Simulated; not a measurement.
Molecule: Si₂H₄F₂, net charge 0, singlet state. SMILES: F[SiH2][SiH2]F
Coordinates optimised at B3LYP-D3(BJ)/def2-TZVP:
```
Si
F 1 1.6139
H 1 1.4806 2 108.03
H 1 1.4806 3 109.32 2 117.33
Si 1 2.3571 3 111.84 4 124.42
F 5 1.6139 1 107.61 3 -61.50
H 5 1.4806 6 108.03 1 120.92
H 5 1.4806 7 109.32 6 -117.33
```

Wanted: enthalpy of formation at 298 K, in kcal/mol. Conventions: non-relativistic; dispersion terms only where a functional's name holds one; spin-orbit terms left out; UHF or UKS for open shells; 6-31G* and kin with 6d, 5d where marked; valence correlation only. CBS(X,Y): correlation extrapolated as X^-3; Hartree-Fock from the larger set. First-principles rows: single points at B3LYP-D3(BJ) geometries, with unscaled harmonic terms from B3LYP/6-31G* at its own minima, enthalpies of formation by atomisation with measured atoms.

```json
[
 {"species": "F[SiH2][SiH2]F", "coefficient": "+1", "E at MP2/6-31G*, Eh": "-779.64514", "E at PBE/def2-TZVPD, Eh": "-780.79780", "H(298 K) - E, kcal/mol": "29.95"},
 {"species": "F atom", "coefficient": "-2", "E at MP2/6-31G*, Eh": "-99.48727", "E at PBE/def2-TZVPD, Eh": "-99.67049", "H(298 K) - E, kcal/mol": "-"},
 {"species": "H atom", "coefficient": "-4", "E at MP2/6-31G*, Eh": "-0.49823", "E at PBE/def2-TZVPD, Eh": "-0.49962", "H(298 K) - E, kcal/mol": "-"},
 {"species": "Si atom", "coefficient": "-2", "E at MP2/6-31G*, Eh": "-288.87203", "E at PBE/def2-TZVPD, Eh": "-289.22297", "H(298 K) - E, kcal/mol": "-"}
]
```

The atoms take no thermal term, since their enthalpies of formation at 0 K are used: the result is the sum of coefficient times E, plus the molecule's thermal term, plus number times (enthalpy of formation minus H(298) - H(0)) over the atoms. Measured values of the atoms (G2/97 table in ASE), kcal/mol:

```
atom  number  enthalpy of formation of the gas at 0 K  H(298) - H(0) of the element's standard state
----  ------  ---------------------------------------  ---------------------------------------------
F          2                                    18.47                                           1.05
H          4                                    51.63                                           1.01
Si         2                                   106.60                                           0.76
```

Coupled cluster is a level with limits of its own, used here on species with T1 under 0.025 (0.045 for open shells) and stable references: CCSD(T)/CBS(aug-cc-pV(T+d)Z,aug-cc-pV(Q+d)Z). Value to compare with, CCSD(T)/CBS(aug-cc-pV(T+d)Z,aug-cc-pV(Q+d)Z): -169.8 kcal/mol. 1 Eh = 627.5095 kcal/mol.

### Question
Work the quantity out at each level, and compare with CCSD(T)/CBS(aug-cc-pV(T+d)Z,aug-cc-pV(Q+d)Z).

### Answer

- MP2/6-31G*: the sum of coefficient times E is -0.93362 Eh, or -585.86 kcal/mol; the thermal terms add 29.95; the atoms' measured terms add 449.00. Result: -106.9 kcal/mol. Its difference against CCSD(T)/CBS(aug-cc-pV(T+d)Z,aug-cc-pV(Q+d)Z) is 62.9 kcal/mol.
- PBE/def2-TZVPD: the sum of coefficient times E is -1.01240 Eh, or -635.29 kcal/mol; the thermal terms add 29.95; the atoms' measured terms add 449.00. Result: -156.3 kcal/mol. Its difference against CCSD(T)/CBS(aug-cc-pV(T+d)Z,aug-cc-pV(Q+d)Z) is 13.5 kcal/mol.
